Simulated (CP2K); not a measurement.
# BH2SCl (SMILES SBCl) at 6 levels

We compute a comparison of 6 runs (HF/3-21G, HF/def2-SVP, CAM-B3LYP/3-21G, PBE0/def2-SVP, wB97X/cc-pVDZ, MP2/6-31G**) of BH2SCl. 

Program for the calculation: CP2K 2026.2.

3 further runs of the same task are left out: 3 that didn't finish.

## 1. The structure to begin with

BH2SCl has 5 atoms, charge 0, and is taken as a singlet. SMILES: `SBCl`. Geometry: relaxed at PBE0-D4/def2-TZVP. This is one conformer, not always the lowest.

Bond lengths: S1–B2 1.779 Å, B2–Cl3 1.745 Å, S1–H4 1.343 Å, B2–H5 1.189 Å. Angles: S1–B2–Cl3 118.6°, S1–B2–H5 122.1°, Cl3–B2–H5 119.3°, B2–S1–H4 96.0°.

## 2. Energy and forces at HF/3-21G (run 1)

Input file gas.inp:

```
&FORCE_EVAL
    METHOD QUICKSTEP
    &DFT
        BASIS_SET_FILE_NAME ./3_21g.basis
        POTENTIAL_FILE_NAME POTENTIAL
        &QS
            METHOD GAPW
            EPS_DEFAULT 1.0E-10
        &END QS
        &MGRID
            CUTOFF 280
            REL_CUTOFF 50
            NGRIDS 4
        &END MGRID
        &POISSON
            PERIODIC NONE
            POISSON_SOLVER MULTIPOLE
        &END POISSON
        &SCF
            SCF_GUESS ATOMIC
            EPS_SCF 1.0E-07
            MAX_SCF 150
            ADDED_MOS 10
            &DIAGONALIZATION
                ALGORITHM STANDARD
            &END DIAGONALIZATION
            &MIXING
                METHOD DIRECT_P_MIXING
                ALPHA 0.4
            &END MIXING
        &END SCF
        &XC
            &XC_FUNCTIONAL NONE
            &END XC_FUNCTIONAL
            &HF
                FRACTION 1
                &SCREENING
                    EPS_SCHWARZ 1.0E-10
                &END SCREENING
                &MEMORY
                    MAX_MEMORY 1050
                &END MEMORY
            &END HF
        &END XC
        &PRINT
            &MOMENTS
                PERIODIC F
                REFERENCE COM
                MAX_MOMENT 1
            &END MOMENTS
            &MO ON
                ENERGIES T
                OCCUPATION_NUMBERS T
                NDIGITS 6
                &EACH
                    QS_SCF 0
                &END EACH
                ADD_LAST NUMERIC
            &END MO
            &LOWDIN ON
            &END LOWDIN
            &HIRSHFELD OFF
            &END HIRSHFELD
            &MO_MOLDEN ON
                NDIGITS 8
            &END MO_MOLDEN
        &END PRINT
    &END DFT
    &SUBSYS
        &CELL
            ABC 9.5 10 8.6
            PERIODIC NONE
        &END CELL
        &COORD
            S     -1.294500    -0.008800    -0.323500
            B      0.402900    -0.217800     0.164700
            Cl     0.888700    -1.738900     0.868900
            H     -1.157600     1.248200    -0.777100
            H      1.210400     0.643400     0.025700
        &END COORD
        &TOPOLOGY
            &CENTER_COORDINATES
            &END CENTER_COORDINATES
        &END TOPOLOGY
        &KIND S
            BASIS_SET 3-21G
            POTENTIAL ALL
            LEBEDEV_GRID 194
            RADIAL_GRID 100
        &END KIND
        &KIND B
            BASIS_SET 3-21G
            POTENTIAL ALL
            LEBEDEV_GRID 194
            RADIAL_GRID 100
        &END KIND
        &KIND Cl
            BASIS_SET 3-21G
            POTENTIAL ALL
            LEBEDEV_GRID 194
            RADIAL_GRID 100
        &END KIND
        &KIND H
            BASIS_SET 3-21G
            POTENTIAL ALL
            LEBEDEV_GRID 194
            RADIAL_GRID 100
        &END KIND
    &END SUBSYS
    &PRINT
        &FORCES ON
        &END FORCES
    &END PRINT
&END FORCE_EVAL
&GLOBAL
    PROJECT_NAME gas
    RUN_TYPE ENERGY_FORCE
    PRINT_LEVEL MEDIUM
&END GLOBAL
```

Launch:

```sh
$ OMP_NUM_THREADS=1 cp2k.psmp -i gas.inp > gas.out 2>&1
```

The program printed:

```text
CP2K| version string:                                       CP2K version 2026.2
[...]
 GLOBAL| Method name                                                        CP2K
[...]
 GLOBAL| Run type                                                   ENERGY_FORCE
[...]
 DFT| Spin restricted Kohn-Sham (RKS) calculation                            RKS
 DFT| Multiplicity                                                             1
[...]
 DFT| Charge                                                                   0
[...]
 QS| Method:                                                                GAPW
[...]
 QS| Density cutoff [a.u.]:                                                140.0
[...]
 QS| Relative density cutoff [a.u.]:                                        25.0
[...]
                             - Atoms:                                          5
[...]
                             - Spherical basis functions:                     39
[...]
 Number of electrons:                                                         40
[...]
     1 P_Mix/Diag. 0.40E+00    1.5     0.75305855      -879.1946896022 -8.79E+02
[...]
    16 DIIS/Diag.  0.70E-07    0.4     0.00000003      -878.6069527824  0.00E+00
  *** SCF run converged in    16 steps ***
[...]
  Overlap energy of the core charge distribution:               0.00000753148744
  Self energy of the core charge distribution:               -389.85920425209497
  Core Hamiltonian energy:                                   -495.16241241027024
  Hartree energy:                                             110.38689758898333
  Exchange-correlation energy:                                  0.00000000000000
  Hartree-Fock Exchange energy:                               -57.13181113358889
[...]
  Dipole moment [Debye]
    X=  0.2677177E+00 Y=  0.2469030E+01 Z= -0.8946543E+00  Total=      2.6397326
  Decoupling Energy:                                               0.0000596866
 ENERGY| Total FORCE_EVAL ( QS ) energy [hartree]           -878.606952782398480
 FORCES| Atomic forces [hartree/bohr]
 FORCES|   Atom     x               y               z               |f|
 FORCES|      1 -8.89757540E-03  6.36625134E-03 -4.52227080E-03   1.18383672E-02
 FORCES|      2  1.20211109E-02  1.53890505E-02 -3.08997574E-03   1.97706331E-02
 FORCES|      3  9.45027543E-03 -1.89938208E-02  9.43053920E-03   2.32165459E-02
 FORCES|      4 -6.33177277E-03  3.39497323E-03 -2.79918039E-03   7.71055124E-03
 FORCES|      5 -5.92634835E-03 -6.19517585E-03  9.69034688E-04   8.62791034E-03
 FORCES| Sum     3.15689838E-04 -3.87215127E-05 -1.18530441E-05
 FORCES| Total atomic force                                       3.18276490E-04
[...]
```

Wall time 10 s (1 thread of Arm Neoverse N1, shared host); peak memory 0.45 GiB.

## 3. Energy and forces at HF/def2-SVP (run 2)

Input file gas.inp:

```
&FORCE_EVAL
  METHOD QUICKSTEP
  &DFT
    BASIS_SET_FILE_NAME ./def2_svp.basis
    POTENTIAL_FILE_NAME POTENTIAL
    CHARGE 0
    MULTIPLICITY 1
    &QS
      METHOD GAPW
      EPS_DEFAULT 1.0E-10
    &END QS
    &MGRID
      CUTOFF 280
      REL_CUTOFF 50
      NGRIDS 4
    &END MGRID
    &POISSON
      PERIODIC NONE
      POISSON_SOLVER MULTIPOLE
    &END POISSON
    &SCF
      SCF_GUESS ATOMIC
      EPS_SCF 1.0E-07
      MAX_SCF 100
      ADDED_MOS 10
      &DIAGONALIZATION
        ALGORITHM STANDARD
      &END DIAGONALIZATION
      &MIXING
        METHOD DIRECT_P_MIXING
        ALPHA 0.4
      &END MIXING
    &END SCF
    &XC
      &XC_FUNCTIONAL NONE
      &END XC_FUNCTIONAL
      &HF
        FRACTION 1
        &SCREENING
          EPS_SCHWARZ 1.0E-10
          SCREEN_ON_INITIAL_P F
        &END SCREENING
        &INTERACTION_POTENTIAL
          POTENTIAL_TYPE COULOMB
        &END INTERACTION_POTENTIAL
        &MEMORY
          MAX_MEMORY 1050
        &END MEMORY
      &END HF
    &END XC
    &PRINT
      &MOMENTS
        PERIODIC F
        REFERENCE COM
        MAX_MOMENT 1
      &END MOMENTS
      &MO ON
        ENERGIES T
        OCCUPATION_NUMBERS T
        NDIGITS 6
        &EACH
          QS_SCF 0
        &END EACH
        ADD_LAST NUMERIC
      &END MO
      &LOWDIN ON
      &END LOWDIN
      &HIRSHFELD OFF
      &END HIRSHFELD
    &END PRINT
  &END DFT
  &SUBSYS
    &CELL
      ABC [angstrom] 9.5 10 8.6
      PERIODIC NONE
    &END CELL
    &COORD
      S      3.497550     5.236550     3.930600
      B      5.194950     5.027550     4.418800
      Cl     5.680750     3.506450     5.123000
      H      3.634450     6.493550     3.477000
      H      6.002450     5.888750     4.279800
    &END COORD
    &KIND S
      BASIS_SET def2-SVP
      POTENTIAL ALL
      LEBEDEV_GRID 194
      RADIAL_GRID 100
    &END KIND
    &KIND B
      BASIS_SET def2-SVP
      POTENTIAL ALL
      LEBEDEV_GRID 194
      RADIAL_GRID 100
    &END KIND
    &KIND Cl
      BASIS_SET def2-SVP
      POTENTIAL ALL
      LEBEDEV_GRID 194
      RADIAL_GRID 100
    &END KIND
    &KIND H
      BASIS_SET def2-SVP
      POTENTIAL ALL
      LEBEDEV_GRID 194
      RADIAL_GRID 100
    &END KIND
  &END SUBSYS
  &PRINT
    &FORCES ON
    &END FORCES
  &END PRINT
&END FORCE_EVAL

&GLOBAL
  PROJECT gas
  RUN_TYPE ENERGY_FORCE
  PRINT_LEVEL MEDIUM
&END GLOBAL
```

Launch:

```sh
$ OMP_NUM_THREADS=1 cp2k.psmp gas.inp > gas.out
```

The program printed:

```text
CP2K| version string:                                       CP2K version 2026.2
[...]
 GLOBAL| Method name                                                        CP2K
[...]
 GLOBAL| Run type                                                   ENERGY_FORCE
[...]
 DFT| Spin restricted Kohn-Sham (RKS) calculation                            RKS
 DFT| Multiplicity                                                             1
[...]
 DFT| Charge                                                                   0
[...]
 QS| Method:                                                                GAPW
[...]
 QS| Density cutoff [a.u.]:                                                140.0
[...]
 QS| Relative density cutoff [a.u.]:                                        25.0
[...]
                             - Atoms:                                          5
[...]
                             - Spherical basis functions:                     60
[...]
 Number of electrons:                                                         40
[...]
     1 P_Mix/Diag. 0.40E+00    4.4     0.42851497      -883.1532832068 -8.83E+02
[...]
    16 DIIS/Diag.  0.39E-07    0.5     0.00000002      -882.6576175572  1.14E-13
  *** SCF run converged in    16 steps ***
[...]
  Overlap energy of the core charge distribution:               0.00000753148744
  Self energy of the core charge distribution:               -389.85920425209497
  Core Hamiltonian energy:                                   -499.36520549895005
  Hartree energy:                                              97.76861748391933
  Exchange-correlation energy:                                  0.00000000000000
  Hartree-Fock Exchange energy:                               -57.23340200193190
[...]
  Dipole moment [Debye]
    X=  0.3757917E-01 Y=  0.1695596E+01 Z= -0.6503974E+00  Total=      1.8164461
  Decoupling Energy:                                               0.0000215262
 ENERGY| Total FORCE_EVAL ( QS ) energy [hartree]           -882.657617557156527
 FORCES| Atomic forces [hartree/bohr]
 FORCES|   Atom     x               y               z               |f|
 FORCES|      1 -4.41532951E-03  8.34238661E-03 -4.24595272E-03   1.03498147E-02
 FORCES|      2  3.51847641E-03  3.46946331E-03 -5.49989066E-04   4.97185477E-03
 FORCES|      3  3.80956487E-03 -7.86621195E-03  3.88923030E-03   9.56640931E-03
 FORCES|      4 -2.96024158E-03 -4.41516011E-03  9.98966670E-04   5.40875249E-03
 FORCES|      5  2.66902756E-04  4.50646877E-04 -8.77859983E-05   5.31061268E-04
 FORCES| Sum     2.19372952E-04 -1.88752662E-05  4.46918237E-06
 FORCES| Total atomic force                                       2.20228838E-04
[...]
```

It took 18 s on 1 thread of Arm Neoverse N1, shared host; peak memory 0.46 GiB.

[end of part 1 of 2]
